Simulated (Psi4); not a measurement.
# wB97X-V/6-311+G(d,p) run of CHClF2 (difluorochloromethane)

What is the vertical singlet–triplet gap of CHClF2 (difluorochloromethane) at wB97X-V/6-311+G**? 

The calculation is run with Psi4 1.11.

2 further runs of the same task are left out: 2 set aside as unsound or not needed.

**1. The molecule**

CHClF2 has 5 atoms, charge 0, and is taken as a singlet. SMILES: `FC(F)Cl`. The coordinates come from a PBE0-D4/def2-TZVP relaxation.

Bond lengths: F1–C2 1.334 Å, C2–F3 1.334 Å, C2–Cl4 1.763 Å, C2–H5 1.090 Å. Angles: F1–C2–F3 108.3°, F1–C2–Cl4 109.7°, F3–C2–Cl4 109.7°, F1–C2–H5 110.0°, F3–C2–H5 110.0°, Cl4–C2–H5 109.0°.

**2. The energy at wB97X-V/6-311+G(d,p)**

Input file run.py:

```python
import psi4

psi4.set_memory('1600 MB')
psi4.set_num_threads(1)
psi4.core.set_output_file('run.log', False)

geom = psi4.geometry("""
0 1
F      0.038900    -0.568100     1.222300
C      0.109400     0.023600     0.028300
F      0.844200    -0.745900    -0.776900
Cl    -1.511000     0.208900    -0.640800
H      0.568600     1.007800     0.125800
units angstrom
symmetry c1
""")

options = {'puream': True, 'e_convergence': 1e-09, 'd_convergence': 1e-08, 'scf_type': 'pk', 'dft_radial_points': 99, 'dft_spherical_points': 590}
psi4.set_options(options)

energy_value, wavefunction = psi4.energy('wb97x-v/6-311+G**', return_wfn=True)
print('E =', round(energy_value, 9))
```

The run is started by

```bash
$ python run.py
```

run.log (excerpt; [...] marks lines left out):

```text
[...]
  Running in c1 symmetry.
[...]
  Nuclear repulsion =  168.406744960820134
[...]
  Multiplicity = 1
[...]
  Nalpha       = 21
  Nbeta        = 21
[...]
    Number of basis functions: 102
[...]
   @RKS iter   1:  -698.46567712064780   -2.21271e-01   4.28528e-03 DIIS/ADIIS
[...]
   @RKS iter  12:  -698.52733512986981   -1.81899e-12   2.54066e-09 DIIS
[...]
    Orbital Energies [Eh]
    ---------------------
    Doubly Occupied:
       1A   -101.566104     2A    -24.806997     3A    -24.806956
       4A    -10.511919     5A     -9.591527     6A     -7.349301
       7A     -7.338665     8A     -7.338531     9A     -1.441952
      10A     -1.374959    11A     -1.020119    12A     -0.836481
      13A     -0.722796    14A     -0.709633    15A     -0.675065
      16A     -0.581582    17A     -0.567320    18A     -0.555299
      19A     -0.495149    20A     -0.451353    21A     -0.449201
[...]
  @RKS Final Energy:  -698.52733512986981
   => Energetics <=
    Nuclear Repulsion Energy =            168.4067449608201343
    One-Electron Energy =               -1300.0542353516416370
    Two-Electron Energy =                 473.4467556181202781
    DFT Exchange-Correlation Energy =     -40.4993787513264820
    Empirical Dispersion Energy =           0.0000000000000000
    VV10 Nonlocal Energy =                  0.1727783941579141
    Total Energy =                       -698.5273351298698117
[...]
 Multipole Moments:
 ------------------------------------------------------------------------------------
     Multipole            Electronic (a.u.)      Nuclear  (a.u.)        Total (a.u.)
 ------------------------------------------------------------------------------------
 L = 1.  Multiply by 2.5417464519 to convert [e a0] to [Debye]
 Dipole X            :         -0.1398016            0.3419783            0.2021766
 Dipole Y            :         -1.0530715            1.6382840            0.5852125
 Dipole Z            :          0.0371378           -0.0079884            0.0291494
 Magnitude           :                                                    0.6198377
[...]
```

The script printed:

```text
E = -698.52733513
```

It took 93 s on 1 thread of Intel Xeon Platinum 8259CL at 2.50GHz (Skylake/Cascade Lake), shared host; peak memory 0.76 GiB.

**3. The triplet, same level**

Input file chclf2.json:

```json
{
  "schema_name": "qcschema_input",
  "schema_version": 1,
  "molecule": {
    "schema_name": "qcschema_molecule",
    "schema_version": 2,
    "symbols": ["F", "C", "F", "Cl", "H"],
    "geometry": [0.07351035, -1.07355341, 2.30981224, 0.20673604, 0.04459754, 0.05347925, 1.59530679, -1.40954672, -1.46812823, -2.85537617, 0.39476379, -1.2109365, 1.07449827, 1.90446599, 0.23772755],
    "molecular_charge": 0,
    "molecular_multiplicity": 3,
    "fix_symmetry": "c1",
    "fix_com": true,
    "fix_orientation": true
  },
  "driver": "energy",
  "model": {
    "method": "wb97x-v",
    "basis": "6-311+G**"
  },
  "keywords": {
    "reference": "uks",
    "puream": true,
    "e_convergence": 1e-09,
    "d_convergence": 1e-08,
    "scf_type": "pk",
    "dft_radial_points": 99,
    "dft_spherical_points": 590,
    "maxiter": 100
  }
}
```

The run is started by

```bash
$ psi4 --qcschema chclf2.json -n 1 --memory 1600MB
```

stdout (excerpt; [...] marks lines left out):

```text
[...]
  Running in c1 symmetry.
[...]
  Nuclear repulsion =  168.406745107475018
[...]
  Multiplicity = 3
[...]
  Nalpha       = 22
  Nbeta        = 20
[...]
    Number of basis functions: 102
[...]
   @UKS iter   1:  -698.18803206015241    5.63746e-02   3.79836e-03 DIIS/ADIIS
[...]
   @UKS iter  18:  -698.24875580264325   -1.75078e-11   8.45870e-09 DIIS
[...]
   @S^2 Observed:                2.003910969E+00
[...]
    Orbital Energies [Eh]
    ---------------------
    Alpha Occupied:
       1A   -101.650387     2A    -24.785445     3A    -24.785411
       4A    -10.416599     5A     -9.669662     6A     -7.435497
       7A     -7.419923     8A     -7.412883     9A     -1.419590
      10A     -1.353319    11A     -1.079437    12A     -0.834919
      13A     -0.706935    14A     -0.689570    15A     -0.687998
      16A     -0.575238    17A     -0.569943    18A     -0.543456
      19A     -0.539307    20A     -0.500326    21A     -0.498444
      22A     -0.177492
    Alpha Virtual:
      23A      0.058635    24A      0.085234    25A      0.096269
[...]
  @UKS Final Energy:  -698.24875580264325
   => Energetics <=
    Nuclear Repulsion Energy =            168.4067451074750181
    One-Electron Energy =               -1299.3849789923326625
    Two-Electron Energy =                 473.0753401835996783
    DFT Exchange-Correlation Energy =     -40.5186266794389667
    Empirical Dispersion Energy =           0.0000000000000000
    VV10 Nonlocal Energy =                  0.1727645780538032
    Total Energy =                       -698.2487558026431316
[...]
 Multipole Moments:
 ------------------------------------------------------------------------------------
     Multipole            Electronic (a.u.)      Nuclear  (a.u.)        Total (a.u.)
 ------------------------------------------------------------------------------------
 L = 1.  Multiply by 2.5417464519 to convert [e a0] to [Debye]
 Dipole X            :         31.1038360          -31.2071261           -0.1032901
 Dipole Y            :         14.0217283          -13.4648655            0.5568628
 Dipole Z            :         12.3607991          -12.4521614           -0.0913623
 Magnitude           :                                                    0.5736829
[...]
```

The result, in JSON:

```text
{
 "driver": "energy",
 "model": {
  "method": "wb97x-v",
  "basis": "6-311+G**"
 },
 "success": true,
 "return_result": -698.2487558026432,
 "properties": {
  "calcinfo_nbasis": 102,
  "calcinfo_nmo": 102,
  "calcinfo_nalpha": 22,
  "calcinfo_nbeta": 20,
  "calcinfo_natom": 5,
  "nuclear_repulsion_energy": 168.40674510747502,
  "return_energy": -698.2487558026432,
  "scf_one_electron_energy": -1299.3849789923327,
  "scf_two_electron_energy": 473.0753401835997,
  "scf_vv10_energy": 0.17276457805380319,
  "scf_xc_energy": -40.51862667943897,
  "scf_dipole_moment": [-0.1032900703483044, 0.5568627774485613, -0.09136229780938265],
  "scf_total_energy": -698.2487558026432,
  "scf_iterations": 18
 }
}
```

It took 2.5 min on 1 thread of Intel Xeon Platinum 8259CL at 2.50GHz (Skylake/Cascade Lake), shared host; peak memory 0.76 GiB.

**4. Results**

Level: wB97X-V/6-311+G**.

```
                                        quantity          value
                           singlet: total energy  -698.52734 Eh
                          singlet: dipole moment         1.58 D
                            singlet: HOMO energy      -12.22 eV
                            singlet: LUMO energy        1.68 eV
                          singlet: HOMO–LUMO gap       13.91 eV
                           triplet: total energy  -698.24876 Eh
                          triplet: dipole moment         1.46 D
     triplet: HOMO energy (highest over α and β)       -4.83 eV
                                   triplet: ⟨S²⟩          2.004
vertical energy of the triplet above the singlet       7.581 eV
```

In words: At this shape the triplet lies 7.58 eV (175 kcal/mol) above the singlet.
